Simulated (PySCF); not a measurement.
# One shape, several levels: [CH3]− (SMILES [CH3-])

We compute a comparison of 6 runs (PBE/6-31G, SVWN5/6-31G, CCSDT(Q)/6-31G, CCSDT/6-31G, NEVPT2(2,2)/6-31G, QCISD(T)/6-31G) of [CH3]−. Input form: a Python script.

Program for the calculation: PySCF 2.14.0.

2 further runs of the same task are left out: 2 set aside as unsound or not needed.

## (1) Starting point

The species is [CH3]− (4 atoms), meant as a singlet with charge -1. As SMILES, `[CH3-]`. The C1–H3 distance was set to 2.444 Å, away from the relaxed value. At this shape a bond of the SMILES string is far longer than usual.

Bond lengths: C1–H2 1.111 Å, C1–H4 1.111 Å. Angles: H2–C1–H4 104.7°.

## (2) A single-point energy at PBE/6-31G (run 1)

The input, run.py:

```python
from pyscf import gto, dft

mol = gto.M(
    atom='''
C      0.617976    -0.212774     1.352043
H      0.898876     0.842596     1.556083
H     -0.783290    -0.107350    -0.647820
H      1.559416    -0.694984     1.012173
''',
    max_memory=1860,
    charge=-1,
    verbose=3,
    basis='6-31g',
)

mf = dft.RKS(mol, xc='pbe')
mf.conv_tol = 1e-10
mf.grids.level = 5
mf.kernel()
if not mf.converged:
    mf = mf.newton().run(mf.mo_coeff, mf.mo_occ)

etot = mf.e_tot
print(f'total energy: {etot:.8f} hartree')
```

Launch:

```bash
$ OMP_NUM_THREADS=1 python run.py
```

Output:

```text
converged SCF energy = -39.5920547523929
total energy: -39.59205475 hartree
```

It took 1.4 s on 1 thread of Arm Neoverse V2, shared host; peak memory 0.16 GiB.

## (3) A single-point energy at SVWN5/6-31G (run 2)

The input, job.py:

```python
from pyscf import gto, dft

mol = gto.M(
    atom='''
C        0.617976      -0.212774       1.352043
H        0.898876       0.842596       1.556083
H       -0.783290      -0.107350      -0.647820
H        1.559416      -0.694984       1.012173
''',
    max_memory=1860,
    charge=-1,
    basis='6-31g',
    verbose=4,
)

myscf = dft.RKS(mol, xc='svwn')
myscf.grids.level = 5
myscf.conv_tol = 1e-10
myscf.kernel()
if not myscf.converged:
    myscf = myscf.newton().run(myscf.mo_coeff, myscf.mo_occ)

e_tot = myscf.e_tot
print('E = %.10f Eh' % e_tot)
```

Launch:

```bash
$ OMP_NUM_THREADS=1 python job.py
```

Output:

```text
PySCF version 2.14.0

[... 78 lines left out ...]
converged SCF energy = -39.2422619582923
E = -39.2422619583 Eh
```

Wall time 1.2 s (1 thread of Arm Neoverse V2, shared host); peak memory 0.13 GiB.

## (4) The energy at CCSDT(Q)/6-31G (run 3)

The input, job.py:

```python
from pyscf import gto, scf, cc

molecule = gto.M(
    atom='C 0.617976 -0.212774 1.352043; H 0.898876 0.842596 1.556083; H -0.783290 -0.107350 -0.647820; H 1.559416 -0.694984 1.012173',
    max_memory=1860,
    verbose=3,
    basis='6-31g',
    charge=-1,
)

mf = scf.RHF(molecule)
mf.conv_tol = 1e-10
mf.kernel()
if not mf.converged:
    mf = mf.newton().run(mf.mo_coeff, mf.mo_occ)

mycc = cc.CCSDT(mf, frozen=1)
mycc.kernel()
e_bracket, e_q = mycc.ccsdt_q()
energy = mycc.e_tot + e_q
print('Final energy', energy)
```

Launch:

```bash
$ OMP_NUM_THREADS=1 python job.py
```

Output:

```text
converged SCF energy = -39.3209367319794
_make_eris_incore_RCCSDT

WARN: A large `blksize` is being used, which may cause large memory consumption
      for storing contraction intermediates. If memory is sufficient, consider using
      `pyscf.cc.rccsdt_highm.RCCSDT` instead.

WARN: A large `blksize_oovv` is being used, which may cause large memory consumption
      for storing contraction intermediates. If memory is sufficient, consider using
      `pyscf.cc.rccsdt_highm.RCCSDT` instead.

WARN: A large `blksize_oooo` is being used, which may cause large memory consumption
      for storing contraction intermediates. If memory is sufficient, consider using
      `pyscf.cc.rccsdt_highm.RCCSDT` instead.

RCCSDT converged
E(RCCSDT) = -39.45536879160486   E_corr = -0.1344320596254316
E_corr(same-spin) = -0.0138056845908774
E_corr(oppo-spin) = -0.120626375034554
_make_eris_incore_RCCSDT
Final energy -39.45523199696211
```

Run time: 0.93 s. Hardware: 1 thread of Arm Neoverse V2, shared host; peak memory 0.11 GiB.

Runs 4 to 5 aren't shown in full; the table further down has their settings and results.

## (5) The energy at QCISD(T)/6-31G (run 6)

The input, input.py:

```python
from pyscf import gto, cc

mol = gto.M(
    atom='''
C    0.617976  -0.212774   1.352043
H    0.898876   0.842596   1.556083
H   -0.783290  -0.107350  -0.647820
H    1.559416  -0.694984   1.012173
''',
    charge=-1,
    basis='6-31g',
    verbose=4,
    max_memory=1860,
)

myscf = mol.RHF()
myscf.conv_tol = 1e-10
myscf.kernel()
if not myscf.converged:
    myscf = myscf.newton().run(myscf.mo_coeff, myscf.mo_occ)

mycc = cc.QCISD(myscf, frozen=1)
mycc.kernel()
e_t = mycc.qcisd_t()
etot = mycc.e_tot + e_t
print(f'total energy: {etot:.8f} hartree')
```

Launch:

```bash
$ OMP_NUM_THREADS=1 python input.py
```

Output:

```text
PySCF version 2.14.0

[... 58 lines left out ...]
converged SCF energy = -39.3209367319794
[... 11 lines left out ...]
Init t2, MP2 energy = -39.4147430935285  E_corr(MP2) -0.0938063615490734
[... 16 lines left out ...]
QCISD converged
[... 2 lines left out ...]
total energy: -39.45543738 hartree
```

Wall time 0.62 s (1 thread of Arm Neoverse V2, shared host); peak memory 0.12 GiB.

## (6) The series

| run | level | integration grid | frozen core orbitals | energy (Eh) | HOMO energy (eV) | LUMO energy (eV) | HOMO–LUMO gap (eV) | wall time |
| --- | --- | --- | --- | --- | --- | --- | --- | --- |
| 1 | PBE/6-31G | 5 | – | -39.592055 | 3.33 | 4.33 | 1.00 | 1.4 s |
| 2 | SVWN5/6-31G | 5 | – | -39.242262 | 3.44 | 4.25 | 0.80 | 1.2 s |
| 3 | CCSDT(Q)/6-31G | – | 1 | -39.455232 | -0.63 | 9.05 | 9.68 | 0.93 s |
| 4 | CCSDT/6-31G | – | 1 | -39.455369 | -0.63 | 9.05 | 9.68 | 0.92 s |
| 5 | NEVPT2(2,2)/6-31G | – | – | -39.437629 | -0.63 | 9.05 | 9.68 | 0.64 s |
| 6 | QCISD(T)/6-31G | – | 1 | -39.455437 | -0.63 | 9.05 | 9.68 | 0.62 s |

## (7) Results

| quantity | value |
| --- | --- |
| run 6: total energy | -39.45544 Eh |
| run 6: HOMO energy (Hartree–Fock orbitals) | -0.63 eV |
| run 6: LUMO energy (Hartree–Fock orbitals) | 9.05 eV |
| run 6: HOMO–LUMO gap (to an unbound level, set by the basis) | 9.68 eV |
| run 6: correlation energy (1 core orbital frozen) | -134.5 mEh |
| run 6: (T) correction | -4.03 mEh |
| run 6: T1 diagnostic | 0.078 |

Totals of different functionals can't be ranked against each other. In runs 1, 2 the HOMO lies above zero, so the outermost electron may be held by the basis alone. In run 6 the T1 diagnostic is large, so a single reference may not serve. All runs together took 5.7 s, the longest 1.4 s.
